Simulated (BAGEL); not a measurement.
# UHF/def2-SVP (density fitting with qzvpp-jkfit) run of C3H3FO+ (SMILES O=C[CH+][CH]F)

Aim: the vertical ionisation energy of C3H3FO+ at UHF/def2-SVP (density fitting with qzvpp-jkfit), from 2 runs. 

Program for the calculation: BAGEL 1.2.2.

## 1. The structure to begin with

The species is C3H3FO+ (8 atoms), meant as a doublet with charge +1. SMILES: `O=C[CH+][CH]F`. Geometry: relaxed at GFN2-xTB. This is one conformer, not always the lowest.

Bond lengths: O1–C2 1.176 Å, C2–C3 1.464 Å, C3–C4 1.344 Å, C4–F5 1.291 Å, C2–H6 1.130 Å, C3–H7 1.078 Å, C4–H8 1.096 Å. Angles: O1–C2–C3 130.0°, C2–C3–C4 117.4°, C3–C4–F5 123.9°, O1–C2–H6 121.3°, C3–C2–H6 108.8°, C2–C3–H7 120.4°, C4–C3–H7 122.2°, C3–C4–H8 122.1°, F5–C4–H8 114.0°.

## 2. The energy at UHF/def2-SVP (density fitting with qzvpp-jkfit)

The input, job.json:

```json
{ "bagel": [

{
  "title": "molecule",
  "basis": "svp",
  "df_basis": "qzvpp-jkfit",
  "angstrom": "true",
  "geometry": [
    { "atom": "O", "xyz": [      -1.062020,       0.458490,       1.557490 ] },
    { "atom": "C", "xyz": [       0.008780,       0.570000,       1.084550 ] },
    { "atom": "C", "xyz": [       0.528960,       0.077050,      -0.192230 ] },
    { "atom": "C", "xyz": [      -0.313010,      -0.615590,      -0.977330 ] },
    { "atom": "F", "xyz": [      -1.541510,      -0.866090,      -0.670790 ] },
    { "atom": "H", "xyz": [       0.832510,       1.125540,       1.622510 ] },
    { "atom": "H", "xyz": [       1.550370,       0.270870,      -0.476290 ] },
    { "atom": "H", "xyz": [      -0.004080,      -1.020270,      -1.947900 ] }
  ]
},

{
  "title": "uhf",
  "charge": 1,
  "nopen": 1
},

{
  "title": "print",
  "file": "orbitals.molden",
  "orbitals": "true"
}

]}
```

Started as:

```
BAGEL_NUM_THREADS=1 BAGEL job.json > job.out
```

What it wrote:

```text
* using 1 threads per process

  ===============================================================
  ===============================================================

  *** Geometry ***

  { "atom" : "O", "xyz" : [     -2.006927,      0.866421,      2.943230 ] },
  { "atom" : "C", "xyz" : [      0.016592,      1.077144,      2.049502 ] },
  { "atom" : "C", "xyz" : [      0.999590,      0.145603,     -0.363262 ] },
  { "atom" : "C", "xyz" : [     -0.591503,     -1.163297,     -1.846886 ] },
  { "atom" : "F", "xyz" : [     -2.913032,     -1.636673,     -1.267609 ] },
  { "atom" : "H", "xyz" : [      1.573216,      2.126962,      3.066100 ] },
  { "atom" : "H", "xyz" : [      2.929775,      0.511870,     -0.900058 ] },
  { "atom" : "H", "xyz" : [     -0.007710,     -1.928031,     -3.680998 ] },

  Number of auxiliary basis functions:      433

  Since a DF basis is specified, we compute 2- and 3-index integrals:
    o Being stored without compression. Storage requirement is 0.025 GB

  Number of basis functions:       85
  Number of electrons      :       38

    * METHOD: MOLECULE                             0.26

  *** Open-shell HF ***

  === Nuclear Repulsion ===
   162.0359002782

      * DIIS with orbital gradients will be used.

  === UHF iteration (svp) ===
      0       -288.78623994          0.03694707           0.11
      1       -288.90381404          0.03197809           0.11
      2       -288.95548126          0.02494160           0.11
      3       -289.04095989          0.00375460           0.12
      4       -289.04965910          0.00244691           0.12
      5       -289.05506076          0.00128130           0.14
      6       -289.05676948          0.00034373           0.12
      7       -289.05686464          0.00015046           0.12
      8       -289.05690287          0.00005020           0.12
      9       -289.05692889          0.00002755           0.12
     10       -289.05694753          0.00001801           0.12
     11       -289.05696356          0.00001141           0.12
     12       -289.05697887          0.00000881           0.12
     13       -289.05698720          0.00000687           0.12
     14       -289.05699503          0.00000624           0.13
     15       -289.05700229          0.00000531           0.12
     16       -289.05701038          0.00000445           0.12
     17       -289.05701671          0.00000298           0.12
     18       -289.05701720          0.00000170           0.12
     19       -289.05701728          0.00000138           0.12
     20       -289.05701718          0.00000051           0.11
     21       -289.05701721          0.00000044           0.12
     22       -289.05701726          0.00000022           0.11
     23       -289.05701728          0.00000012           0.12
     24       -289.05701728          0.00000007           0.12
     25       -289.05701728          0.00000005           0.12
     26       -289.05701728          0.00000004           0.12
     27       -289.05701728          0.00000003           0.12
     28       -289.05701728          0.00000002           0.12
     29       -289.05701728          0.00000001           0.12
     30       -289.05701728          0.00000001           0.11
    * SCF iteration converged.

    * S^2 (UHF) is 0.7942

    * Permanent dipole moment:
           (   -1.545441,    -0.612008,    -0.182586) a.u.

    * METHOD: UHF                                  3.83

    * METHOD: PRINT                                0.02

  ===============================================================
```

It took 4.5 s on 1 thread of Intel Xeon Platinum 8259CL at 2.50GHz (Skylake/Cascade Lake), shared host; peak memory 0.1 GiB.

## 3. Singlet [C3H3FO]2+, same level

The input, job.json:

```json
{ "bagel": [

{
  "title": "molecule",
  "basis": "svp",
  "df_basis": "qzvpp-jkfit",
  "angstrom": true,
  "geometry": [
    { "atom": "O", "xyz": [   -1.062020,    0.458490,    1.557490 ] },
    { "atom": "C", "xyz": [    0.008780,    0.570000,    1.084550 ] },
    { "atom": "C", "xyz": [    0.528960,    0.077050,   -0.192230 ] },
    { "atom": "C", "xyz": [   -0.313010,   -0.615590,   -0.977330 ] },
    { "atom": "F", "xyz": [   -1.541510,   -0.866090,   -0.670790 ] },
    { "atom": "H", "xyz": [    0.832510,    1.125540,    1.622510 ] },
    { "atom": "H", "xyz": [    1.550370,    0.270870,   -0.476290 ] },
    { "atom": "H", "xyz": [   -0.004080,   -1.020270,   -1.947900 ] }
  ]
},
{
  "title": "hf",
  "charge": 2
},
{
  "title": "print",
  "file": "orbitals.molden",
  "orbitals": true
}

]}
```

Started as:

```
BAGEL_NUM_THREADS=1 BAGEL job.json > job.out
```

What it wrote:

```text
* using 1 threads per process

  ===============================================================
  ===============================================================

  *** Geometry ***

  { "atom" : "O", "xyz" : [     -2.006927,      0.866421,      2.943230 ] },
  { "atom" : "C", "xyz" : [      0.016592,      1.077144,      2.049502 ] },
  { "atom" : "C", "xyz" : [      0.999590,      0.145603,     -0.363262 ] },
  { "atom" : "C", "xyz" : [     -0.591503,     -1.163297,     -1.846886 ] },
  { "atom" : "F", "xyz" : [     -2.913032,     -1.636673,     -1.267609 ] },
  { "atom" : "H", "xyz" : [      1.573216,      2.126962,      3.066100 ] },
  { "atom" : "H", "xyz" : [      2.929775,      0.511870,     -0.900058 ] },
  { "atom" : "H", "xyz" : [     -0.007710,     -1.928031,     -3.680998 ] },

  Number of auxiliary basis functions:      433

  Since a DF basis is specified, we compute 2- and 3-index integrals:
    o Being stored without compression. Storage requirement is 0.025 GB

  Number of basis functions:       85
  Number of electrons      :       38

    * METHOD: MOLECULE                             0.26

  *** RHF ***

  === Nuclear Repulsion ===
   162.0359002782

      * DIIS with orbital gradients will be used.

  === RHF iteration (svp) ===
      0       -288.03857787          0.02166848           0.06
      1       -288.11144624          0.02080094           0.06
      2       -288.28376885          0.00373330           0.06
      3       -288.29715543          0.00228634           0.06
      4       -288.30318989          0.00120122           0.06
      5       -288.30741995          0.00067752           0.06
      6       -288.30861548          0.00031813           0.06
      7       -288.30888884          0.00014962           0.06
      8       -288.30891641          0.00008083           0.06
      9       -288.30892083          0.00005108           0.06
     10       -288.30892371          0.00002467           0.07
     11       -288.30892482          0.00001482           0.06
     12       -288.30892554          0.00001490           0.05
     13       -288.30892588          0.00001542           0.05
     14       -288.30892441          0.00001246           0.05
     15       -288.30892322          0.00000811           0.05
     16       -288.30892289          0.00000442           0.06
     17       -288.30892286          0.00000270           0.06
     18       -288.30892286          0.00000144           0.06
     19       -288.30892286          0.00000077           0.06
     20       -288.30892286          0.00000061           0.05
     21       -288.30892286          0.00000057           0.06
     22       -288.30892287          0.00000052           0.06
     23       -288.30892287          0.00000052           0.06
     24       -288.30892287          0.00000051           0.06
     25       -288.30892286          0.00000047           0.06
     26       -288.30892286          0.00000033           0.06
     27       -288.30892286          0.00000012           0.06
     28       -288.30892286          0.00000007           0.06
     29       -288.30892286          0.00000004           0.07
     30       -288.30892286          0.00000002           0.05
     31       -288.30892286          0.00000002           0.06
     32       -288.30892286          0.00000001           0.06
     33       -288.30892286          0.00000001           0.06
     34       -288.30892286          0.00000001           0.05
     35       -288.30892286          0.00000001           0.05
     36       -288.30892286          0.00000001           0.06
     37       -288.30892286          0.00000001           0.05
    * SCF iteration converged.

    * Permanent dipole moment:
           (   -2.151692,    -1.174370,    -0.871451) a.u.

    * METHOD: HF                                   2.32

    * METHOD: PRINT                                0.02

  ===============================================================
```

Wall time 2.8 s (1 thread of Intel Xeon Platinum 8259CL at 2.50GHz (Skylake/Cascade Lake), shared host); peak memory 0.1 GiB.

## 4. Results

Level: UHF/def2-SVP (density fitting with qzvpp-jkfit).

| quantity | value |
| --- | --- |
| doublet C3H3FO+: total energy | -289.05702 Eh |
| doublet C3H3FO+: ⟨S²⟩ | 0.794 |
| singlet [C3H3FO]2+: total energy | -288.30892 Eh |
| singlet [C3H3FO]2+: HOMO energy | -24.68 eV |
| singlet [C3H3FO]2+: LUMO energy | -17.70 eV |
| singlet [C3H3FO]2+: HOMO–LUMO gap | 6.98 eV |
| vertical ionisation energy (to the singlet dication) | 20.357 eV |

In words: The vertical ionisation energy comes to 20.36 eV (469 kcal/mol). Only the singlet of the ionised species was computed; a triplet could lie lower.
